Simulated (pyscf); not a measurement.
Structures and frequencies: ωB97X-D3(BJ)/def2-SVP in PySCF. Correlated levels are frozen-core, on RHF or UHF. ΔMP2 is the change of the MP2 total energy from the triple- to the quadruple-zeta basis. Singlets are restricted, triplets unrestricted.

Singlet (Å):
```xyz
8

C      0.9403    -0.1208    -0.8256
O      0.7110     0.5161     0.2753
C      0.0874    -0.0723     1.4801
O     -0.3941    -1.3397     1.3142
H      0.5596    -1.1737    -0.6773
H      0.8893    -0.0952     2.2302
H     -0.6807     0.6676     1.7578
H     -1.2391    -1.3146     0.8473
```

Triplet (Å):
```xyz
8

C      0.2917    -1.2145    -0.3570
O      0.5814    -0.1283    -1.0575
C     -0.0328     1.1083    -0.6651
O     -1.3863     1.1265    -0.9317
H     -0.5353    -1.9084    -0.5852
H      0.0914     1.2447     0.4198
H      0.5308     1.8776    -1.2200
H     -1.5104     1.1324    -1.8891
```

Problem. For these two minima of `[CH][O][CH2][OH]`, which spin state lies lower at CCSD(T)/def2-TZVPP + ΔMP2(QZVPP), and by how much (electronic energies)?

Solution. The singlet, by 22.5 kcal/mol. Zero-point energy shifts E(triplet) − E(singlet) by -0.8 kcal/mol. :HC–O–CH₂–OH [singlet] lies 94.8 kcal/mol over its isomer H₃C–C(=O)–OH, and others may lie lower still (electronic energy, ωB97M-D3(BJ)). 

E(triplet) − E(singlet) by level (kcal/mol):

```csv
level,gap
ωB97X-D3(BJ)/def2-TZVP,+21.4
PBE/def2-TZVP,+19.2
r²SCAN/def2-TZVP,+12.9
B3LYP-D3(BJ)/def2-TZVP,+19.8
PBE0-D3(BJ)/def2-TZVP,+15.7
M06-2X/def2-TZVP,+19.2
ωB97M-D3(BJ)/def2-TZVP,+23.6
HF/def2-TZVP,-1.6
MP2/def2-QZVPP,+20.6
CCSD/def2-TZVPP,+19.3
CCSD(T)/def2-TZVPP,+21.7
CCSD(T)/def2-TZVPP + ΔMP2(QZVPP),+22.5
```

The triplet is the lowest one reached from the SCF start used. The CCSD(T) − MP2 part came from the unnamed code, without density fitting, on the same reference.
